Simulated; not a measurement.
Compare A (`F/C=C/C(F)F`) with its isomer B (`CC(F)=C(F)F`).

Program: an electronic-structure code. Geometries: PBE0-D4/def2-TZVP. ΔE: electronic, gas phase. CCSD(T)/CBS adds triple-zeta CCSD(T) − MP2 to the extrapolated MP2 energy (def2 sets, frozen cores). Functionals use def2-TZVPP. B3LYP here is the variant with VWN-RPA as its local correlation; programs differ in this. Each species was taken in one conformer, which may not be the lowest.

(1) Which is lower in electronic energy at CCSD(T)/CBS, and by how much? (Best estimate.)

(2) Give E(B) − E(A) in kJ/mol with LDA (SPW92), HF/def2-TZVPP, PBE0-D4, BLYP-D4, CCSD/def2-TZVPP, B3LYP, B3LYP-D4. (An estimate is asked.)

(3) Does the order hold for the free energy at 298.15 K (harmonic terms from PBE0-D4)? (An estimate is asked.)

Largest T1 diagnostic: 0.012.

Answers

(1) The program gave: A, by 27.1 kJ/mol.

(2) The calculation gave: LDA (SPW92) 6.5, HF/def2-TZVPP 35.6, PBE0-D4 16.4, BLYP-D4 19.9, CCSD/def2-TZVPP 28.2, B3LYP 21.7, B3LYP-D4 21.5. None reverses the order clearly.

(3) The program gave: Yes: G(B) − G(A) = +25.3 kJ/mol, for one conformer each.

In def2-TZVPP, CCSD(T) changes the Hartree–Fock value by −8.4 kJ/mol (the triples alone add −0.9 kJ/mol) and MP2 changes it by −8.0 kJ/mol. At CCSD(T), def2-SVP lies −3.6 kJ/mol from the extrapolated value and def2-TZVPP +0.1 kJ/mol.

Wall-clock times of runs on species here (9 atoms): BLYP-D4/def2-TZVPP single point (2 runs), 1.3 to 1.7 s each; B3LYP-D4/def2-TZVPP single point (2 runs), 2.5 to 3.5 s each; PBE0-D4/def2-TZVP relaxation (2 runs), 17 to 18 s each; CCSD(T)/def2-TZVPP single point (2 runs), 2 to 3.1 min each. They ran on 4 threads of Arm Neoverse V1 or Arm Neoverse V2. The hosts were shared, and the program was a development build.
